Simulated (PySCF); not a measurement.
## Spin-Hamiltonian simulation

Molecule: `InChI=1S/C6H6N2O2/c7-5-1-3-6(4-2-5)8(9)10/h1-4H,7H2`.

Molfile (atoms numbered from 1):
```
C6H6N2O2
     RDKit          3D

 16 16  0  0  0  0  0  0  0  0999 V2000
   -2.7939    0.1024   -0.0535 N   0  0  0  0  0  0  0  0  0  0  0  0
   -1.4339    0.0527   -0.0326 C   0  0  0  0  0  0  0  0  0  0  0  0
   -0.7527   -1.1745   -0.1857 C   0  0  0  0  0  0  0  0  0  0  0  0
    0.6287   -1.2280   -0.1392 C   0  0  0  0  0  0  0  0  0  0  0  0
    1.3562   -0.0559    0.0614 C   0  0  0  0  0  0  0  0  0  0  0  0
    2.8078   -0.1121    0.1085 N   0  0  0  0  0  0  0  0  0  0  0  0
    3.4065    0.9281    0.2914 O   0  0  0  0  0  0  0  0  0  0  0  0
    3.3355   -1.1959   -0.0370 O   0  0  0  0  0  0  0  0  0  0  0  0
    0.7098    1.1698    0.2155 C   0  0  0  0  0  0  0  0  0  0  0  0
   -0.6715    1.2239    0.1685 C   0  0  0  0  0  0  0  0  0  0  0  0
   -3.2641    0.9937   -0.0983 H   0  0  0  0  0  0  0  0  0  0  0  0
   -3.3207   -0.7058   -0.3485 H   0  0  0  0  0  0  0  0  0  0  0  0
   -1.3264   -2.0916   -0.3405 H   0  0  0  0  0  0  0  0  0  0  0  0
    1.1676   -2.1684   -0.2567 H   0  0  0  0  0  0  0  0  0  0  0  0
    1.3108    2.0663    0.3694 H   0  0  0  0  0  0  0  0  0  0  0  0
   -1.1816    2.1828    0.2897 H   0  0  0  0  0  0  0  0  0  0  0  0
  1  2  1  0
  2  3  1  0
  3  4  2  0
  4  5  1  0
  5  6  1  0
  6  7  2  0
  6  8  1  0
  5  9  2  0
  9 10  1  0
 10  2  2  0
  1 11  1  0
  1 12  1  0
  3 13  1  0
  4 14  1  0
  9 15  1  0
 10 16  1  0
M  CHG  2   6   1   8  -1
M  END
```

[PySCF 2.14.0 with density-fitted response routines: shieldings: GIAO B97-2/pcSseg-1; PBE0-D3(BJ)/def2-SVP structure; J couplings at B3LYP/pcJ-1 (without the spin–dipole term); isolated molecule; relativity neglected; one conformer; fast rotation and ring inversion assumed for equivalent nuclei]

δ = σ(ref) − σ, references computed at the same level: TMS for 1H.

The 4-spin Hamiltonian (Zeeman plus full scalar coupling among like nuclei) was diagonalised exactly; lines are Lorentzian, 0.7 Hz wide, and the maxima above 3 % are listed with the tallest set to 100.

Peak list at 400 MHz for the spins H13/H14/H15/H16:
| Hz | ppm | height |
| --- | --- | --- |
| 3307.9 | 8.270 | 12 |
| 3305.2 | 8.263 | 97 |
| 3303.1 | 8.258 | 30 |
| 3297.0 | 8.242 | 31 |
| 3295.0 | 8.237 | 100 |
| 3292.2 | 8.231 | 13 |
| 2547.8 | 6.369 | 13 |
| 2545.1 | 6.363 | 100 |
| 2543.0 | 6.357 | 31 |
| 2537.0 | 6.342 | 30 |
| 2534.9 | 6.337 | 97 |
| 2532.2 | 6.330 | 12 |

Extract the chemical shifts and coupling constants behind this pattern (give the signs of the calculation).

## Answers


Shifts (ppm): H13/H16 6.35, H14/H15 8.25.
Couplings (Hz): H13–H14, H15–H16: 10.0; H13–H15, H14–H16: 0.3; H13–H16: 2.5; H14–H15: 2.3.
These are the parameters used. A line list fixes at most the relative signs, and those only where coupling is strong; other parameter sets or atom labellings may fit too, and couplings well below the line width leave little trace. Those between chemically equivalent but magnetically inequivalent protons (AA′, BB′) do shape the pattern.

OH/NH shifts are gas-phase values; hydrogen bonding in solution moves them, usually downfield. Unscaled 3J(H,H) at this level run about 10 % above measured values.

Wall-clock times with 16 atoms in the input: B97-2/pcSseg-1 NMR shielding, 43 s; B3LYP/pcJ-1 indirect spin-spin coupling, 78 s. They ran on one thread of Arm Neoverse V1. This isn't a like-for-like benchmark. The hosts were shared with other jobs.
